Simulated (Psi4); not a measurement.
# CCSD/6-311+G(d,p) run of HNO3 (peroxynitrous acid)

Aim: the energy change on altering one bond length of HNO3 (peroxynitrous acid) at CCSD/6-311+G**, from 2 runs. 

The results are computed with Psi4 1.11.

**1. Starting point**

The species is HNO3 (5 atoms), meant as a singlet with charge 0. SMILES: `O=NOO`. Geometry: relaxed at PBE0-D4/def2-TZVP. This is one conformer, not always the lowest.

Bond lengths: O1–N2 1.180 Å, N2–O3 1.353 Å, O3–O4 1.401 Å, O4–H5 0.984 Å. Angles: O1–N2–O3 114.6°, N2–O3–O4 114.1°, O3–O4–H5 101.0°.

**2. A single-point energy at CCSD/6-311+G(d,p)**

File run.py:

```python
import numpy as np
from ase.calculators.psi4 import Psi4
from ase import Atoms

a = Atoms(['O', 'N', 'O', 'O', 'H'], positions=[
    [0.136350, -0.835310, 0.979060],
    [-0.871770, -0.628300, 0.400790],
    [-0.775090, 0.288530, -0.589000],
    [0.508600, 0.826880, -0.747550],
    [1.001920, 0.348200, -0.043280],
])
calc = Psi4(atoms=a, method='ccsd', basis='6-311+G**', memory='2200MB', num_threads=1, charge=0, multiplicity=1, label='psi4-calc')
calc.psi4.set_options({'puream': True, 'e_convergence': 1e-09, 'd_convergence': 1e-08, 'scf_type': 'pk', 'num_frozen_docc': 4})
a.calc = calc

print(f'energy: {a.get_potential_energy():.6f} eV')
```

The run is started by

```bash
python run.py
```

psi4-calc.dat:

```text
[...]
  Running in c1 symmetry.
[...]
  Nuclear repulsion =  124.505206358298807
[...]
  Multiplicity = 1
[...]
  Nalpha       = 16
  Nbeta        = 16
[...]
    Number of basis functions: 94
[...]
   @RHF iter   1:  -279.35414820258012   -6.85189e-01   5.62666e-03 ADIIS/DIIS
[...]
   @RHF iter  14:  -279.47510121950995   -5.79803e-12   6.51302e-09 DIIS
[...]
    Orbital Energies [Eh]
    ---------------------
    Doubly Occupied:
       1A    -20.724089     2A    -20.687759     3A    -20.672088
       4A    -15.826003     5A     -1.674182     6A     -1.527677
       7A     -1.308367     8A     -0.964704     9A     -0.849808
      10A     -0.772471    11A     -0.756584    12A     -0.642818
      13A     -0.628012    14A     -0.627716    15A     -0.507899
      16A     -0.500257
[...]
  @RHF Final Energy:  -279.47510121950995
   => Energetics <=
    Nuclear Repulsion Energy =            124.5052063582988069
    One-Electron Energy =                -630.6197491725910140
    Two-Electron Energy =                 226.6394415947823120
    Total Energy =                       -279.4751012195099520
[...]
 Multipole Moments:
 ------------------------------------------------------------------------------------
     Multipole            Electronic (a.u.)      Nuclear  (a.u.)        Total (a.u.)
 ------------------------------------------------------------------------------------
 L = 1.  Multiply by 2.5417464519 to convert [e a0] to [Debye]
 Dipole X            :         -0.8546069            1.1412181            0.2866112
 Dipole Y            :         -0.5696693            0.3893579           -0.1803115
 Dipole Z            :          0.3412740           -0.0412057            0.3000683
 Magnitude           :                                                    0.4524369
[...]
      * MP2 total energy                      = -280.264525289419453
[...]
      * CCSD total energy                     = -280.266418429801718
```

The script printed:

```text
energy: -7626.437702 eV
```

Wall time 45 s (1 thread of Intel Xeon Platinum 8259CL at 2.50GHz (Skylake/Cascade Lake), shared host); peak memory 0.77 GiB.

**3. The distorted shape at the same level**

File hno3.in:

```
memory 2200 mb

molecule {
  0 1
  O     -0.505486    -1.104481     1.058334
  N     -1.513606    -0.897471     0.480064
  O     -1.416926     0.019359    -0.509726
  O      0.508600     0.826880    -0.747550
  H      1.001920     0.348200    -0.043280
  symmetry c1
}

set basis 6-311+G**
set puream true
set e_convergence 1e-09
set d_convergence 1e-08
set scf_type pk
set num_frozen_docc 4

E, wfn = energy("ccsd", return_wfn=True)
```

The run is started by

```bash
psi4 -n 1 hno3.in hno3.out
```

hno3.out:

```text
[...]
  Running in c1 symmetry.
[...]
  Nuclear repulsion =  110.174092803880072
[...]
  Multiplicity = 1
[...]
  Nalpha       = 16
  Nbeta        = 16
[...]
    Number of basis functions: 94
[...]
   @RHF iter   1:  -278.78952460432026   -8.89608e-01   1.04692e-02 ADIIS/DIIS
[...]
   @RHF iter  19:  -279.36134187973659   -8.69704e-12   8.55742e-09 DIIS
[...]
    Orbital Energies [Eh]
    ---------------------
    Doubly Occupied:
       1A    -20.722619     2A    -20.710019     3A    -20.680091
       4A    -15.828054     5A     -1.633898     6A     -1.406389
       7A     -1.358957     8A     -0.939390     9A     -0.772689
      10A     -0.745392    11A     -0.714923    12A     -0.706538
      13A     -0.603268    14A     -0.538938    15A     -0.512782
      16A     -0.460085
[...]
  @RHF Final Energy:  -279.36134187973659
   => Energetics <=
    Nuclear Repulsion Energy =            110.1740928038800718
    One-Electron Energy =                -602.4028038388964887
    Two-Electron Energy =                 212.8673691552798459
    Total Energy =                       -279.3613418797365853
[...]
 Multipole Moments:
 ------------------------------------------------------------------------------------
     Multipole            Electronic (a.u.)      Nuclear  (a.u.)        Total (a.u.)
 ------------------------------------------------------------------------------------
 L = 1.  Multiply by 2.5417464519 to convert [e a0] to [Debye]
 Dipole X            :         -0.9647605            1.5816084            0.6168479
 Dipole Y            :         -0.7090617            0.5740473           -0.1350144
 Dipole Z            :          0.4588853           -0.0955989            0.3632865
 Magnitude           :                                                    0.7284966
[...]
      * MP2 total energy                      = -280.213458435272742
[...]
      * CCSD total energy                     = -280.208313008066682
[...]
```

Wall time 52 s (1 thread of Intel Xeon Platinum 8259CL at 2.50GHz (Skylake/Cascade Lake), shared host); peak memory 0.76 GiB.

**4. Results**

At CCSD/6-311+G**, 4 core orbitals frozen:

| quantity | value |
| --- | --- |
| first shape: total energy | -280.26642 Eh |
| first shape: HOMO energy (Hartree–Fock orbitals) | -13.61 eV |
| first shape: LUMO energy (Hartree–Fock orbitals) | 1.70 eV |
| first shape: HOMO–LUMO gap (Hartree–Fock orbitals) | 15.31 eV |
| first shape: correlation energy (4 core orbitals frozen) | -791.3 mEh |
| first shape: T1 diagnostic | 0.026 |
| distorted shape: total energy | -280.20831 Eh |
| distorted shape: HOMO energy (Hartree–Fock orbitals) | -12.52 eV |
| distorted shape: LUMO energy (Hartree–Fock orbitals) | -2.02 eV |
| distorted shape: HOMO–LUMO gap (Hartree–Fock orbitals) | 10.50 eV |
| distorted shape: correlation energy (4 core orbitals frozen) | -847.0 mEh |
| distorted shape: T1 diagnostic | 0.038 |
| energy change with the O3–O4 bond stretched from 1.401 to 2.101 Å | 1.581 eV |

What this shows: One bond (distorted shape) is far stretched, which a spin-restricted single reference describes badly; a broken-symmetry solution may lie lower. With the O3–O4 bond stretched from 1.401 to 2.101 Å the energy rises by 1.58 eV (153 kJ/mol). The first shape isn't relaxed at this level, so the change isn't measured from a minimum. A restricted reference can't describe the breaking bond well at this length. The T1 diagnostic (first shape) of 0.026 is above the customary mark for such species, so a single reference may not serve. The T1 diagnostic (distorted shape) of 0.038 is above the customary mark for such species, so a single reference may not serve.
